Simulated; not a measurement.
Lattice parameter a (Å) of 28 elemental solids other than molecular ones, computed with PBE (plane waves, PAW) and with PBE0 (PAW). The set holds measured phases with no doubt noted on the run or the magnetic state but for the caveats below. 20 more of the class have both values but aren't in it, for one of these reasons: built or high-temperature cells, doubts on the run or the magnetic state, unlike cells, values of zero, layered or molecular crystals, cells that aren't cubic. Solids without a value at one level (not run, failed, or a magnetic order lost), or held back for tests, aren't counted.

All rows, in order of the shift (worked out from unrounded values):

```json
[
 {"solid": "grey tin (α-Sn)", "PBE": "6.655", "PBE0": "6.544", "shift (%)": "-1.67"},
 {"solid": "diamond-structure Ge", "PBE": "5.761", "PBE0": "5.678", "shift (%)": "-1.44"},
 {"solid": "fcc Rh", "PBE": "3.830", "PBE0": "3.781", "shift (%)": "-1.28"},
 {"solid": "bcc V", "PBE": "2.997", "PBE0": "2.962", "shift (%)": "-1.17"},
 {"solid": "fcc Ir", "PBE": "3.871", "PBE0": "3.826", "shift (%)": "-1.16"},
 {"solid": "fcc Pt", "PBE": "3.970", "PBE0": "3.927", "shift (%)": "-1.10"},
 {"solid": "fcc Pb", "PBE": "5.040", "PBE0": "4.999", "shift (%)": "-0.81"},
 {"solid": "fcc Pd", "PBE": "3.943", "PBE0": "3.911", "shift (%)": "-0.80"},
 {"solid": "diamond", "PBE": "3.572", "PBE0": "3.545", "shift (%)": "-0.74"},
 {"solid": "bcc Mo", "PBE": "3.161", "PBE0": "3.138", "shift (%)": "-0.73"},
 {"solid": "fcc Au", "PBE": "4.158", "PBE0": "4.129", "shift (%)": "-0.70"},
 {"solid": "fcc Al", "PBE": "4.040", "PBE0": "4.013", "shift (%)": "-0.67"},
 {"solid": "diamond-structure Si", "PBE": "5.470", "PBE0": "5.436", "shift (%)": "-0.62"},
 {"solid": "bcc W", "PBE": "3.184", "PBE0": "3.165", "shift (%)": "-0.59"},
 {"solid": "bcc Nb", "PBE": "3.310", "PBE0": "3.301", "shift (%)": "-0.28"},
 {"solid": "bcc Ta", "PBE": "3.319", "PBE0": "3.310", "shift (%)": "-0.26"},
 {"solid": "fcc Ag", "PBE": "4.147", "PBE0": "4.137", "shift (%)": "-0.26"},
 {"solid": "fcc Ni", "PBE": "3.519", "PBE0": "3.511", "shift (%)": "-0.22"},
 {"solid": "fcc Cu", "PBE": "3.629", "PBE0": "3.631", "shift (%)": "+0.04"},
 {"solid": "bcc Na", "PBE": "4.197", "PBE0": "4.226", "shift (%)": "+0.70"},
 {"solid": "bcc Li", "PBE": "3.435", "PBE0": "3.464", "shift (%)": "+0.86"},
 {"solid": "fcc Ca", "PBE": "5.526", "PBE0": "5.581", "shift (%)": "+0.99"},
 {"solid": "bcc K", "PBE": "5.284", "PBE0": "5.336", "shift (%)": "+1.00"},
 {"solid": "bcc Rb", "PBE": "5.670", "PBE0": "5.734", "shift (%)": "+1.14"},
 {"solid": "fcc Sr", "PBE": "6.030", "PBE0": "6.120", "shift (%)": "+1.50"},
 {"solid": "bcc Cs", "PBE": "6.162", "PBE0": "6.270", "shift (%)": "+1.76"},
 {"solid": "bcc Ba", "PBE": "5.021", "PBE0": "5.137", "shift (%)": "+2.30"},
 {"solid": "bcc Fe", "PBE": "2.831", "PBE0": "2.910", "shift (%)": "+2.80"}
]
```

The shift from PBE to PBE0 has a median of -0.44 %, and eight in ten lie between -1.20 % and +1.58 %; PBE0 is the larger in 10 of 28.

The program's runs of these crystals have no spin polarisation, but for bcc Fe, fcc Ni. A magnetic state wasn't tried for fcc Pd, bcc V, fcc Pt, fcc Rh with meta-GGA or hybrid levels, which favour moments.

Density-functional runs with spin start from parallel moments for bcc Fe, parallel moments for fcc Ni.

Spin–orbit coupling is left out, also for the solids with elements from indium on (bcc Ta, fcc Pt, bcc Ba, grey tin (α-Sn), bcc W, fcc Ir, bcc Cs, fcc Pb, fcc Au); its size isn't shown.

Caveats: the gap of the solid is closed in this run (PBE: diamond-structure Ge). The program's density-functional and Hartree–Fock values are scalar-relativistic unless marked +SOC, with PAW data made under PBE.
